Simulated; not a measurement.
The same path of C₄H₇N (12 atoms, charge 0, multiplicity 1) was run 3 times with different band settings. Lost on the way: C4–H10. Made: N5–H10.

Computed with RKS B3LYP/6-31G.

Relaxed end points:

```xyz
12
Properties=species:S:1:pos:R:3
C -1.577 1.961 1.339
C -0.727 1.144 1.051
C 0.282 0.151 0.680
C 0.018 -0.490 -0.706
N 1.060 -1.462 -1.020
H -2.320 2.677 1.598
H 0.329 -0.657 1.420
H 1.279 0.616 0.669
H -0.090 0.317 -1.453
H -0.942 -1.017 -0.671
H 0.792 -2.216 -1.637
H 1.971 -1.079 -1.237
```

```xyz
12
Properties=species:S:1:pos:R:3
C -1.482 2.209 1.357
C -0.794 1.257 1.050
C 0.048 0.123 0.663
C -0.362 -0.445 -0.700
N 0.803 -1.404 -1.093
H -2.094 3.037 1.622
H -0.030 -0.653 1.446
H 1.123 0.458 0.709
H -0.310 0.354 -1.457
H 0.736 -2.228 -0.493
H 0.634 -1.704 -2.054
H 1.804 -1.057 -1.016
```

Common settings: movable images 5; climbing image yes; optimiser quadratic models (default); force threshold 0.03 eV/Å; iteration limit 60; end points relaxed.

| run | spring | start path |
| --- | --- | --- |
| 1 | 5.0 eV/Å² | through a guess of the saddle point |
| 2 | 5.0 eV/Å² | straight line |
| 3 | 50.0 eV/Å² | through a guess of the saddle point |

(1) What does each run give, and how far can it be trusted?

Answers

(1) Run 1: converged after 21 iterations, highest image 3.705 eV above the first end. The profile has 2 maxima (images 1, 4) with wells between them (image 2): this band takes more than one step, which may be the mechanism or a detour left from its start path. Neighbouring images differ by up to 3.6 eV, so the band resolves the path poorly. A vibrational analysis at the climbing image gives one clearly imaginary mode, 1171i cm⁻¹: a first-order saddle point.
Run 2: converged after 32 iterations, highest image 3.705 eV above the first end. The profile has 2 maxima (images 1, 4) with wells between them (image 2): this band takes more than one step, which may be the mechanism or a detour left from its start path. Neighbouring images differ by up to 3.5 eV, so the band resolves the path poorly. Another band between the same ends (5 images) ends at a top of the same energy, where a vibrational analysis finds 1 clearly imaginary mode.
Run 3: converged after 23 iterations, highest image 3.705 eV above the first end. The profile has 2 maxima (images 1, 4) with wells between them (image 2): this band takes more than one step, which may be the mechanism or a detour left from its start path. Neighbouring images differ by up to 3.5 eV, so the band resolves the path poorly. Another band between the same ends (5 images) ends at a top of the same energy, where a vibrational analysis finds 1 clearly imaginary mode.
The orbitals stay closed-shell, which can raise the energy where a bond breaks towards radicals; this wasn't checked here. Limits of this set-up: no polarisation functions.

Wall time of the runs: B3LYP/6-31G relaxation (2 runs, 12 atoms), 30 to 42 s each; B3LYP/6-31G vibrational analysis, 2.7 min; B3LYP/6-31G path search (3 runs, 12 atoms), 5.4 to 8.1 min each. They ran on one thread of Arm Neoverse V1. Launch command: `dft run input.yaml --threads 1 --pin off --max-ram 2048MiB --backend cpu --events-out ev --progress --plain --runs-dir out`. The times give a sense of scale, and aren't a controlled comparison. The hosts were shared, and the program was a development build.
